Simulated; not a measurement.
Input (B2PLYP/def2-TZVPD):

Input:
```yaml
crystal:
  periodic: [false, false, false]
  atoms:
    - {symbol: O, position_ang: [-1.66114469, 0.13057589, 0.03706797]}
    - {symbol: C, position_ang: [-0.58344504, -0.40829064, -0.06362926]}
    - {symbol: S, position_ang: [1.04936424, 0.08782104, 0.00532698]}
basis:
  gaussian:
    orbitals: def2-TZVPD
hamiltonian:
  xc: {name: B2PLYP}
total_charge: -1
magnetization: {spin_polarized: true, initial_magnetization: 1}
correlation: {electrons: outside_noble_gas}
```

Output:

```
WARN dft: RAYON_NUM_THREADS=1 ignored (pool sized by the plan → 1); use --threads N
Functional definition: B2PLYP
integrals: 0.10 GiB planned
759 factors; integrals over basis functions are off by at most 9.4e-4 eV
mean field: 0.53 GiB planned
mean field evaluation 1: about -13909.2888 eV, gradient 1.5e1 eV
mean field evaluation 2: about -13909.3565 eV, gradient 1.5e1 eV
mean field evaluation 4: about -13910.7843 eV, gradient 2.1e0 eV
mean field evaluation 8: about -13910.8461 eV, gradient 3.2e-1 eV
mean field evaluation 16: about -13910.8480 eV, gradient 3.6e-3 eV
mean field -13910.84799524 eV, -511.2142347137 hartree, gradient 7.2e-6 eV, S^2 0.761862; 0 other end points of the search recorded, 0 dependent functions left out
7 core orbitals not correlated
reference -13910.84812025 eV, -511.2142393078 hartree; 9, 8 occupied and 107, 108 virtual orbitals, 759 factors
second order -18.57475103 eV of doubles, -0.00000000 eV of singles
Total energy: -13915.86330303 eV, -511.3985438755 hartree
```
